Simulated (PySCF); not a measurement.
Compound: C₄H₃ClS.
Atom-mapped SMILES: `[Cl:1][c:2]1[cH:3][cH:4][cH:5][s:6]1`

Cartesian coordinates in Å at the GFN2-xTB level; atoms count from 1:
```xyz
9
C4H3ClS angstrom
Cl     2.938    0.414    0.207
C      1.235    0.308    0.093
C      0.494   -0.825   -0.024
C     -0.891   -0.547   -0.092
C     -1.168    0.778   -0.028
S      0.254    1.737    0.120
H      0.917   -1.811   -0.058
H     -1.642   -1.310   -0.187
H     -2.123    1.262   -0.058
```

NICS is the negative of the GIAO shielding at a point without a nucleus: at the ring centre (0) and 1 Å above and below it (1); zz is the component along the ring normal. Level: GIAO PBE0/pcSseg-1 (PySCF, non-relativistic, gas phase) on the GFN2-xTB geometry, one conformer.

Ring bond lengths (Å), with Mayer bond orders in brackets: C2–C3 1.359 (1.50), C3–C4 1.414 (1.26), C4–C5 1.355 (1.59), C5–S6 1.721 (1.15), S6–C2 1.734 (1.12).

**Question.** What do the NICS probes read (ppm)?

**Answer.** 
| ring | type | NICS(0) | NICS(1), two faces | NICS(1)zz, two faces | rms pucker (Å) | centre to ring atoms, mean (Å) |
| --- | --- | --- | --- | --- | --- | --- |
| C2–C3–C4–C5–S6 | 5-membered ring with S; formal bonds all aromatic | -12.6 | -10.6 / -10.6 | -24.5 / -24.5 | 0.00 | 1.28 |

**Question.** What can be read from them?

**Answer.** 
- C2–C3–C4–C5–S6: mean NICS(1)zz -24.5 ppm, shielded. For a flat ring without four-coordinate atoms the NICS criterion counts such a value as aromatic.

**Question.** How equal are the bonds by HOMA? HOMA = 1 − mean of α(R − Ropt)² over the ring bonds, with Krygowski's 1993 parameters (CC: Ropt 1.388 Å, α 257.7 Å⁻²; CS: Ropt 1.677 Å, α 94.09 Å⁻²).

**Answer.** 
- C2–C3–C4–C5–S6: HOMA 0.77; the largest term is that of S6–C2, α(R − Ropt)² = 0.30. The geometric and the magnetic index point the same way.

**Question.** List the ring angles and the Hirshfeld charges of the ring atoms.

**Answer.** 
- C2–C3–C4–C5–S6: C2 112.3° (-0.025 e), C3 112.0° (-0.082 e), C4 113.0° (-0.069 e), C5 112.3° (-0.083 e), S6 90.4° (+0.106 e); sum 540.0° against 540° for a flat convex ring.

**Question.** How shielded are the nuclei of the rings and their hydrogens (means over atoms taken as equivalent)?

**Answer.** 
| atoms | environment | σ isotropic (ppm) | principal values of the symmetric part, first atom (ppm) |
| --- | --- | --- | --- |
| C2 | aromatic C–Cl carbon | 39.4 | -41.7, 66.1, 93.8 |
| C3 | aromatic CH carbon | 55.6 | -23.8, 49.3, 141.3 |
| C4 | aromatic CH carbon | 56.5 | -25.8, 42.3, 153.0 |
| C5 | aromatic CH next to a ring sulfur | 54.5 | -32.2, 55.5, 140.2 |
| S6 | thiophene-type sulfur | 255.3 | 91.6, 299.0, 375.4 |
| H7 | aromatic hydrogen | 24.68 | 21.3, 23.9, 28.8 |
| H8 | aromatic hydrogen | 24.67 | 21.7, 24.7, 27.6 |
| H9 | aromatic hydrogen | 24.76 | 21.9, 24.6, 27.8 |

The run took 13 s of wall time on one thread of an Arm Neoverse V1 (shared host). This is the whole shielding run at PBE0/pcSseg-1, SCF included.
